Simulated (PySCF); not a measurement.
Computed data sheet: `CCOCOC`

Compound: C4H10O2.
Bonds: C1–C2, C2–O3, O3–C4, C4–O5, O5–C6. Hydrogens: H7, H8, H9 on C1; H10, H11 on C2; H12, H13 on C4; H14, H15, H16 on C6.

Some functional groups and rings: ether.

GFN2-xTB geometry:

* Point group of the GFN2-xTB geometry: C1
* Rotational constants A, B, C of the GFN2-xTB geometry: 7.853, 1.853, 1.716 GHz

CAM-B3LYP/def2-SVPD ground state and vertical TDDFT (core frozen in the response) (PySCF):

- Dipole moment: 0.35 D
- HOMO energy: -9.37 eV
- LUMO energy: 1.37 eV
- HOMO–LUMO gap: 10.74 eV
- Lowest singlet excitation: 7.73 eV (160 nm, f = 0.008)
- Strongest line among the 8 lowest singlet transitions: S5 at 8.59 eV (144 nm, f = 0.053)
- Lowest triplet excitation (Tamm–Dancoff): 7.59 eV
- Static isotropic polarisability: 60.6 au
- Electronic spatial extent ⟨r²⟩ about the centre of nuclear charge: 770 bohr²

Monoisotopic mass (most abundant isotopes): 90.0681 u.

The largest Löwdin shares of the HOMO are 0.48 on O3, 0.20 on O5, 0.10 on C2 and 0.05 on H11. A dipole of 0.35 D is allowed in C1, and pure rotational transitions are dipole-allowed. The vertical singlet–triplet gap S1 − T1 is 0.14 eV (TDDFT singlet less Tamm–Dancoff triplet; S1: HOMO→LUMO, weight 0.45, beside HOMO−1→LUMO, weight 0.31; T1: HOMO−1→LUMO, weight 0.43, beside HOMO→LUMO, weight 0.25). In atomic units the dipole is 0.14 e·bohr (1 au = 2.5417 D). The 8 singlets span 7.73 to 8.80 eV, and their oscillator strengths add up to 0.20. With B = h/(8π²I), that is 505.379 GHz u Å² over I, the principal moments of inertia are 64.4, 272.8 and 294.6 u Å² (most abundant isotopes); the inertial defect Ic − Ia − Ib is -42.6 u Å² (zero for a rigid planar frame, negative otherwise). S1 lies 3.01 eV below the HOMO–LUMO gap; its leading configuration is HOMO→LUMO, weight 0.45, beside HOMO−1→LUMO, weight 0.31.

One conformer (not necessarily the lowest) at the GFN2-xTB geometry, without solvent, vibrations or thermal averaging.

The values belong to the conformer `[CH3:1][CH2:2][O:3][CH2:4][O:5][CH3:6]`: C1–C2–O3–C4 -179°, C2–O3–C4–O5 68°, O3–C4–O5–C6 67°.

Run time: the TDDFT CAM-B3LYP/def2-SVPD run behind this (16 atoms in its input) took 38 s on one thread (processor not recorded).
